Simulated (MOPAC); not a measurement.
# PM6-DH+ run of C4H9F (1-fluorobutane)

What is the vertical ionisation energy of C4H9F (1-fluorobutane) at PM6-DH+? 

The results are computed with MOPAC 23.2.5.

8 further runs of the same task are left out: 1 that didn't finish, 7 set aside as unsound or not needed.

**1. The molecule**

C4H9F has 14 atoms, charge 0, and is taken as a singlet. As SMILES, `CCCCF`. The shape was relaxed beforehand at PM6-DH+. This is one conformer, not always the lowest.

Bond lengths: C1–C2 1.527 Å, C2–C3 1.534 Å, C3–C4 1.529 Å, C4–F5 1.376 Å, C1–H6 1.096 Å, C1–H7 1.096 Å, C1–H8 1.096 Å, C2–H9 1.109 Å, C2–H10 1.108 Å, C3–H11 1.109 Å, C3–H12 1.109 Å, C4–H13 1.106 Å, C4–H14 1.106 Å. Some angles: C1–C2–C3 113.0°, C2–C3–C4 111.6°, C3–C4–F5 109.1°, C1–C2–H9 109.3°, C1–C2–H10 109.8°, C3–C2–H9 108.8°, C3–C2–H10 110.0°, C2–C1–H6 111.1°, C2–C1–H7 111.6°, C2–C1–H8 111.9°.

**2. Vibrational wavenumbers at PM6-DH+**

c4h9f.mop

```
FORCE THERMO(200,600,200) PM6-DH+ THREADS=1 AUX(PRECISION=6)
C4H9F frequencies

C     -1.474990 1    -0.638491 1    -0.473223 1
C     -0.002521 1    -0.529892 1    -0.861045 1
C      0.700573 1     0.673084 1    -0.218915 1
C      0.903175 1     0.470114 1     1.282835 1
F      1.601259 1     1.541014 1     1.791165 1
H     -1.959865 1    -1.473494 1    -0.991842 1
H     -2.028441 1     0.272322 1    -0.730663 1
H     -1.603439 1    -0.803898 1     0.602225 1
H      0.081565 1    -0.446114 1    -1.964042 1
H      0.526784 1    -1.466141 1    -0.593841 1
H      0.117861 1     1.597818 1    -0.406904 1
H      1.678325 1     0.837748 1    -0.716631 1
H     -0.054283 1     0.429419 1     1.835005 1
H      1.502290 1    -0.431394 1     1.509336 1
```

The run is started by

```sh
$ mopac c4h9f.mop
```

c4h9f.out:

```text
MOPAC v23.2.5
PM6-DH+ CALCULATION RESULTS

 *  PM6-DH+    - CORRECT DISPERSION AND HYDROGEN BOND TERMS USING PM6-DH+
 *  FORCE      - FORCE CALCULATION SPECIFIED
 *  THREADS=1  - MULTI-THREADING NOT USED
 *  AUX        - OUTPUT AUXILIARY INFORMATION
 *  THERMO     - THERMODYNAMIC QUANTITIES TO BE CALCULATED
FORCE THERMO(200,600,200) PM6-DH+ THREADS=1 AUX(PRECISION=6)
 C4H9F frequencies

   ATOM   CHEMICAL          X               Y               Z
  NUMBER   SYMBOL      (ANGSTROMS)     (ANGSTROMS)     (ANGSTROMS)

     1       C         -1.47499000  *  -0.63849100  *  -0.47322300  *
     2       C         -0.00252100  *  -0.52989200  *  -0.86104500  *
     3       C          0.70057300  *   0.67308400  *  -0.21891500  *
[... 10 lines of this table left out ...]
    14       H          1.50229000  *  -0.43139400  *   1.50933600  *

          CARTESIAN COORDINATES

    NO.       ATOM           X           Y           Z

     1         C         -1.4750     -0.6385     -0.4732
     2         C         -0.0025     -0.5299     -0.8610
     3         C          0.7006      0.6731     -0.2189
[... 10 lines of this table left out ...]
    14         H          1.5023     -0.4314      1.5093

 "Third-Generation Hydrogen-Bonding Corrections for Semiempirical QM Methods and Force Fields"

           Empirical Formula: C4 H9 F  =    14 atoms

      MOLECULAR POINT GROUP   :   C1

      RHF CALCULATION, NO. OF DOUBLY OCCUPIED LEVELS = 16

          HEAT OF FORMATION =     -71.908533 KCALS/MOLE

          CARTESIAN COORDINATE DERIVATIVES

   NUMBER  ATOM         X            Y            Z

     1       C     -0.008254    -0.018265     0.002778
     2       C      0.004011    -0.022137    -0.003708
     3       C      0.031710     0.036369     0.003872
[... 10 lines of this table left out ...]
    14       H     -0.008739    -0.003314    -0.001738

 DIPOLE           X         Y         Z       TOTAL
 POINT-CHG.    -0.870    -1.945    -0.209     2.141
 HYBRID         0.037     0.219    -0.009     0.222
 SUM           -0.833    -1.726    -0.218     1.929

          GRADIENT NORM =   0.10189

          MOLECULAR WEIGHT =   76.11

          ROTATIONAL CONSTANTS IN CM(-1)

          A =    0.41848781   B =    0.07634635   C =    0.07103484

           PRINCIPAL MOMENTS OF INERTIA IN UNITS OF 10**(-40)*GRAM-CM**2

          A =       66.8902   B =      366.6548   C =      394.0708

          ORIENTATION OF MOLECULE IN FORCE CALCULATION

    NO.       ATOM         X         Y         Z

     1          C      -1.6583   -1.4687   -0.5758
     2          C      -0.1317   -1.4687   -0.5758
     3          C       0.4689   -0.0569   -0.5758
[... 10 lines of this table left out ...]
    14          H       0.7246    0.0785    1.6072

    FIRST DERIVATIVES WILL BE USED IN THE CALCULATION OF SECOND DERIVATIVES

          ESTIMATED TIME TO COMPLETE CALCULATION =        0.66 SECONDS

    FOR POINT-GROUP C1   THERE ARE   1 UNIQUE SYMMETRY FUNCTIONS.

 STEP:   1 TIME =     0.01 SECS, INTEGRAL =      0.01 TIME LEFT: 172799.98
 STEP:   2 TIME =     0.01 SECS, INTEGRAL =      0.02 TIME LEFT: 172799.98
 STEP:   3 TIME =     0.00 SECS, INTEGRAL =      0.02 TIME LEFT: 172799.98
 STEP:   4 TIME =     0.01 SECS, INTEGRAL =      0.02 TIME LEFT: 172799.97
 STEP:   5 TIME =     0.01 SECS, INTEGRAL =      0.03 TIME LEFT: 172799.96
 STEP:   6 TIME =     0.01 SECS, INTEGRAL =      0.04 TIME LEFT: 172799.95
 STEP:   7 TIME =     0.00 SECS, INTEGRAL =      0.04 TIME LEFT: 172799.95
 STEP:   8 TIME =     0.01 SECS, INTEGRAL =      0.05 TIME LEFT: 172799.95
 STEP:   9 TIME =     0.01 SECS, INTEGRAL =      0.05 TIME LEFT: 172799.94
 STEP:  10 TIME =     0.01 SECS, INTEGRAL =      0.06 TIME LEFT: 172799.93
 STEP:  11 TIME =     0.01 SECS, INTEGRAL =      0.07 TIME LEFT: 172799.92
 STEP:  12 TIME =     0.00 SECS, INTEGRAL =      0.07 TIME LEFT: 172799.92
 STEP:  13 TIME =     0.01 SECS, INTEGRAL =      0.08 TIME LEFT: 172799.91
 STEP:  14 TIME =     0.01 SECS, INTEGRAL =      0.09 TIME LEFT: 172799.91
 STEP:  15 TIME =     0.01 SECS, INTEGRAL =      0.09 TIME LEFT: 172799.90
 STEP:  16 TIME =     0.01 SECS, INTEGRAL =      0.10 TIME LEFT: 172799.89
 STEP:  17 TIME =     0.01 SECS, INTEGRAL =      0.11 TIME LEFT: 172799.88
 STEP:  18 TIME =     0.00 SECS, INTEGRAL =      0.11 TIME LEFT: 172799.88
 STEP:  19 TIME =     0.01 SECS, INTEGRAL =      0.12 TIME LEFT: 172799.88
 STEP:  20 TIME =     0.01 SECS, INTEGRAL =      0.12 TIME LEFT: 172799.87
 STEP:  21 TIME =     0.01 SECS, INTEGRAL =      0.13 TIME LEFT: 172799.86
 STEP:  22 TIME =     0.00 SECS, INTEGRAL =      0.13 TIME LEFT: 172799.86
 STEP:  23 TIME =     0.01 SECS, INTEGRAL =      0.14 TIME LEFT: 172799.85
 STEP:  24 TIME =     0.01 SECS, INTEGRAL =      0.15 TIME LEFT: 172799.84
 STEP:  25 TIME =     0.00 SECS, INTEGRAL =      0.15 TIME LEFT: 172799.84
 STEP:  26 TIME =     0.01 SECS, INTEGRAL =      0.16 TIME LEFT: 172799.84
 STEP:  27 TIME =     0.01 SECS, INTEGRAL =      0.16 TIME LEFT: 172799.83
 STEP:  28 TIME =     0.01 SECS, INTEGRAL =      0.17 TIME LEFT: 172799.82
 STEP:  29 TIME =     0.00 SECS, INTEGRAL =      0.17 TIME LEFT: 172799.82
 STEP:  30 TIME =     0.01 SECS, INTEGRAL =      0.18 TIME LEFT: 172799.81
 STEP:  31 TIME =     0.01 SECS, INTEGRAL =      0.19 TIME LEFT: 172799.80
 STEP:  32 TIME =     0.01 SECS, INTEGRAL =      0.20 TIME LEFT: 172799.80
 STEP:  33 TIME =     0.00 SECS, INTEGRAL =      0.20 TIME LEFT: 172799.80
 STEP:  34 TIME =     0.01 SECS, INTEGRAL =      0.20 TIME LEFT: 172799.79
 STEP:  35 TIME =     0.01 SECS, INTEGRAL =      0.21 TIME LEFT: 172799.78
 STEP:  36 TIME =     0.01 SECS, INTEGRAL =      0.22 TIME LEFT: 172799.77
 STEP:  37 TIME =     0.00 SECS, INTEGRAL =      0.22 TIME LEFT: 172799.77
[... 35 lines left out ...]
          HEAT OF FORMATION =     -71.908533 KCALS/MOLE
[... 55 lines left out ...]
           MASS-WEIGHTED COORDINATE ANALYSIS (NORMAL COORDINATES)
[... 55 lines left out ...]
 TRANSITION DIPOLE   0.2263         C  3 -- C  4         +19.5% (954.4%)      0.0%
[... 7 lines left out ...]
 TRANSITION DIPOLE   0.0318         C  1 -- C  2         +13.7% (545.3%)      0.0%
[... 7 lines left out ...]
 TRANSITION DIPOLE   0.0198         C  1 -- H  8         +23.5% (351.2%)      8.7%
[... 7 lines left out ...]
 TRANSITION DIPOLE   0.0889         C  3 -- C  4         +10.4% (161.4%)      0.0%
[... 7 lines left out ...]
 TRANSITION DIPOLE   0.3078         C  2 -- C  3         +10.5% (122.6%)      1.4%
[... 7 lines left out ...]
 TRANSITION DIPOLE   0.2155         C  1 -- C  2         +15.8% (119.3%)      0.0%
[... 7 lines left out ...]
 TRANSITION DIPOLE   0.4544         C  3 -- H 11         +19.0% ( 70.1%)      8.0%
[... 7 lines left out ...]
 TRANSITION DIPOLE   0.4756         C  2 -- H  9         +21.7% ( 73.0%)     13.6%
[... 7 lines left out ...]
 TRANSITION DIPOLE   0.4052         C  1 -- H  7         +18.3% ( 63.7%)      5.8%
[... 7 lines left out ...]
 TRANSITION DIPOLE   0.2009         C  3 -- H 11         +12.9% ( 57.1%)      2.2%
[... 7 lines left out ...]
 TRANSITION DIPOLE   0.2632         C  1 -- H  8         +14.3% ( 54.4%)     15.0%
[... 7 lines left out ...]
 TRANSITION DIPOLE   0.2446         C  4 -- H 13         +16.5% ( 53.7%)      8.5%
[... 7 lines left out ...]
 TRANSITION DIPOLE   0.2724         C  2 -- C  3         +10.7% ( 46.3%)      2.8%
[... 7 lines left out ...]
 TRANSITION DIPOLE   0.1310         C  4 -- H 14         +19.2% ( 52.3%)      0.3%
[... 7 lines left out ...]
 TRANSITION DIPOLE   0.5255         C  2 -- H 10         +15.7% ( 49.4%)     15.5%
[... 7 lines left out ...]
 TRANSITION DIPOLE   0.2225         C  4 -- F  5         +13.3% ( 48.5%)     91.7%
[... 7 lines left out ...]
 TRANSITION DIPOLE   0.2103         C  3 -- C  4         +15.0% ( 50.2%)     89.7%
[... 7 lines left out ...]
 TRANSITION DIPOLE   0.2523         C  1 -- C  2         +15.2% ( 50.5%)     94.2%
[... 7 lines left out ...]
 TRANSITION DIPOLE   0.4755         C  1 -- H  6         +32.7% ( 49.5%)      2.5%
[... 7 lines left out ...]
 TRANSITION DIPOLE   0.4682         C  1 -- H  6         +26.0% ( 43.9%)      4.6%
[... 7 lines left out ...]
 TRANSITION DIPOLE   0.4896         C  3 -- H 12         +22.6% ( 46.9%)      2.9%
[... 7 lines left out ...]
 TRANSITION DIPOLE   0.1578         C  4 -- H 13         +20.8% ( 46.0%)      2.8%
[... 7 lines left out ...]
 TRANSITION DIPOLE   0.2500         C  2 -- H 10         +25.9% ( 50.4%)      3.4%
[... 7 lines left out ...]
 TRANSITION DIPOLE   0.3009         C  3 -- H 12         +15.8% ( 42.3%)      0.5%
[... 5 lines left out ...]
 VIBRATION         25   25A           ATOM PAIR      ENERGY CONTRIBUTION    RADIAL
 FREQUENCY          1308.74         C  2 -- H  9         +18.7% ( 57.0%)      0.0%
 TRANSITION DIPOLE   0.3055         C  2 -- H 10         +18.6% ( 57.0%)      0.0%
 TRAVEL (Ang.)       0.2446         C  1 -- C  2         +13.0% ( 47.6%)     76.1%
 REDUCED MASS        0.8608         C  2 -- C  3         +11.3% ( 44.3%)     70.0%
 EFFECTIVE MASS      5.1203
 FORCE CONSTANT      0.8687

 VIBRATION         26   26A           ATOM PAIR      ENERGY CONTRIBUTION    RADIAL
 FREQUENCY          1338.92         C  3 -- H 12         +13.7% ( 45.1%)      0.0%
 TRANSITION DIPOLE   0.5476         C  3 -- H 11         +12.9% ( 43.9%)      0.1%
 TRAVEL (Ang.)       0.3054         C  3 -- C  4         +12.9% ( 43.8%)     46.5%
 REDUCED MASS        0.5399         C  1 -- H  7          +9.0% ( 36.6%)      1.4%
 EFFECTIVE MASS      4.3755
 FORCE CONSTANT      0.5703

 VIBRATION         27   27A           ATOM PAIR      ENERGY CONTRIBUTION    RADIAL
 FREQUENCY          1341.24         C  1 -- H  6         +14.8% ( 42.4%)      0.2%
 TRANSITION DIPOLE   0.7149         C  2 -- H  9         +12.4% ( 38.9%)      0.4%
 TRAVEL (Ang.)       0.4209         C  1 -- H  8         +11.6% ( 37.6%)      1.9%
 REDUCED MASS        0.2838         C  1 -- H  7         +10.8% ( 36.2%)      2.2%
 EFFECTIVE MASS      2.9596         C  2 -- H 10         +10.1% ( 35.0%)      0.0%
 FORCE CONSTANT      0.3008

 VIBRATION         28   28A           ATOM PAIR      ENERGY CONTRIBUTION    RADIAL
 FREQUENCY          2649.99         C  4 -- H 13         +37.7% ( 63.6%)     98.2%
 TRANSITION DIPOLE   0.1320         C  4 -- H 14         +36.3% ( 62.4%)     98.0%
 TRAVEL (Ang.)       0.2846         C  3 -- H 11         +11.9% ( 35.7%)     98.1%
 REDUCED MASS        0.3142         C  3 -- H 12         +11.7% ( 35.5%)     98.2%
 EFFECTIVE MASS      1.4414
 FORCE CONSTANT      1.3000

 VIBRATION         29   29A           ATOM PAIR      ENERGY CONTRIBUTION    RADIAL
 FREQUENCY          2664.20         C  2 -- H 10         +41.9% ( 67.0%)     98.0%
 TRANSITION DIPOLE   0.2360         C  2 -- H  9         +40.3% ( 65.7%)     98.0%
 TRAVEL (Ang.)       0.2667         C  1 -- H  8          +5.2% ( 23.5%)     98.5%
 REDUCED MASS        0.3559         C  1 -- H  7          +4.4% ( 21.8%)     97.7%
 EFFECTIVE MASS      1.4298
 FORCE CONSTANT      1.4884

 VIBRATION         30   30A           ATOM PAIR      ENERGY CONTRIBUTION    RADIAL
 FREQUENCY          2675.63         C  3 -- H 12         +37.8% ( 63.3%)     98.0%
 TRANSITION DIPOLE   0.6841         C  3 -- H 11         +33.0% ( 59.2%)     97.5%
 TRAVEL (Ang.)       0.2962         C  4 -- H 14         +10.6% ( 33.5%)     97.8%
 REDUCED MASS        0.2873         C  4 -- H 13         +10.2% ( 32.9%)     97.8%
 EFFECTIVE MASS      1.4684
 FORCE CONSTANT      1.2117

 VIBRATION         31   31A           ATOM PAIR      ENERGY CONTRIBUTION    RADIAL
 FREQUENCY          2696.01         C  1 -- H  6         +63.0% ( 81.7%)     99.5%
 TRANSITION DIPOLE   0.5212         C  1 -- H  7         +18.1% ( 43.9%)     87.3%
 TRAVEL (Ang.)       0.2303         C  1 -- H  8         +15.9% ( 41.0%)     85.1%
 REDUCED MASS        0.4715         C  2 -- H 10          +1.2% ( 11.2%)     99.0%
 EFFECTIVE MASS      1.4522
 FORCE CONSTANT      2.0193

 VIBRATION         32   32A           ATOM PAIR      ENERGY CONTRIBUTION    RADIAL
 FREQUENCY          2699.44         C  1 -- H  8         +44.2% ( 68.4%)     97.8%
 TRANSITION DIPOLE   0.6753         C  1 -- H  7         +42.5% ( 67.0%)     97.5%
 TRAVEL (Ang.)       0.2507         C  2 -- H  9          +5.6% ( 24.2%)     97.8%
 REDUCED MASS        0.3974         C  2 -- H 10          +5.0% ( 22.9%)     97.2%
 EFFECTIVE MASS      1.4712
 FORCE CONSTANT      1.7061

 VIBRATION         33   33A           ATOM PAIR      ENERGY CONTRIBUTION    RADIAL
 FREQUENCY          2712.18         C  4 -- H 14         +47.6% ( 68.0%)     96.8%
 TRANSITION DIPOLE   0.1850         C  4 -- H 13         +46.9% ( 67.6%)     96.8%
 TRAVEL (Ang.)       0.2373         C  3 -- H 11          +2.5% ( 15.5%)     98.0%
 REDUCED MASS        0.4415         C  3 -- H 12          +1.9% ( 13.6%)     96.7%
 EFFECTIVE MASS      1.2133
 FORCE CONSTANT      1.9135

 VIBRATION         34   34A           ATOM PAIR      ENERGY CONTRIBUTION    RADIAL
 FREQUENCY          2740.44         C  2 -- H  9         +44.0% ( 65.4%)     97.1%
 TRANSITION DIPOLE   0.4302         C  2 -- H 10         +40.0% ( 62.3%)     96.5%
 TRAVEL (Ang.)       0.2621         C  3 -- H 12          +8.4% ( 28.6%)     98.6%
 REDUCED MASS        0.3581         C  3 -- H 11          +3.4% ( 18.3%)     91.5%
 EFFECTIVE MASS      1.2389
 FORCE CONSTANT      1.5844

 VIBRATION         35   35A           ATOM PAIR      ENERGY CONTRIBUTION    RADIAL
 FREQUENCY          2745.98         C  3 -- H 11         +45.2% ( 66.3%)     97.0%
 TRANSITION DIPOLE   0.5405         C  3 -- H 12         +37.3% ( 60.2%)     95.6%
 TRAVEL (Ang.)       0.2654         C  2 -- H 10          +8.7% ( 29.1%)     97.8%
 REDUCED MASS        0.3486         C  2 -- H  9          +3.2% ( 17.7%)     88.0%
 EFFECTIVE MASS      1.2736
 FORCE CONSTANT      1.5485

 VIBRATION         36   36A           ATOM PAIR      ENERGY CONTRIBUTION    RADIAL
 FREQUENCY          2789.86         C  1 -- H  8         +33.1% ( 55.5%)     95.7%
 TRANSITION DIPOLE   0.3460         C  1 -- H  7         +33.1% ( 55.5%)     95.7%
 TRAVEL (Ang.)       0.2742         C  1 -- H  6         +32.6% ( 55.0%)     95.5%
 REDUCED MASS        0.3214         C  2 -- H 10          +0.4% (  6.2%)     82.6%
 EFFECTIVE MASS      1.1438
 FORCE CONSTANT      1.4740

      SYMMETRY NUMBER FOR POINT-GROUP C1  =  1

          SYSTEM IS A GROUND STATE

 C4H9F frequencies

          MOLECULE IS NOT LINEAR

          THERE ARE 36 GENUINE VIBRATIONS IN THIS SYSTEM
          THIS THERMODYNAMICS CALCULATION IS LIMITED TO
          MOLECULES WHICH HAVE NO INTERNAL ROTATIONS

                    CALCULATED THERMODYNAMIC PROPERTIES
                                          *
   TEMP. (K)   PARTITION FUNCTION   H.O.F.    ENTHALPY  HEAT CAPACITY ENTROPY
                                   KCAL/MOL   CAL/MOLE    CAL/K/MOL  CAL/K/MOL

 298.00  VIB.     0.5144D+02                  2385.5337    15.8943    15.8355
         ROT.     0.1109D+06                   888.2803     2.9808    26.0650
         INT.     0.5705D+07                  3273.8140    18.8752    41.9004
[... 19 lines of this table left out ...]
         TOT.                      -61.605   15057.5200    43.3965   103.8710

   *: NOTE: HEATS OF FORMATION ARE RELATIVE TO THE
            ELEMENTS IN THEIR STANDARD STATE AT 298K
              (=  Standard Enthalpy of Formation).

            Hvib:  Zero-point energy is not included.
                   frequencies of less than zero cm-1 are not included.
            Hrot = (3/2)RT
            Htra = (3/2)RT + pV = (5/2)RT

            Heat capacity is Cp, not Cv

           FORCE CONSTANT IN CARTESIAN COORDINATES (Millidynes/A)

    ATOM   CHEMICAL       X               Y               Z
   NUMBER   SYMBOL  FORCE CONSTANT  FORCE CONSTANT  FORCE CONSTANT

      1       C        7.195532        6.406298        6.297643
      2       C        7.449828        7.076346        6.497533
      3       C        6.663452        7.283235        7.102899
[... 10 lines of this table left out ...]
     14       H        1.157877        1.641390        2.664361

 *                    *
 * JOB ENDED NORMALLY *
 *                    *

 TOTAL JOB TIME:             0.27 SECONDS

 == MOPAC DONE ==
```

It took 0.3 s on 1 thread of Arm Neoverse N1, shared host.

(Continued in part 2 of 2.)
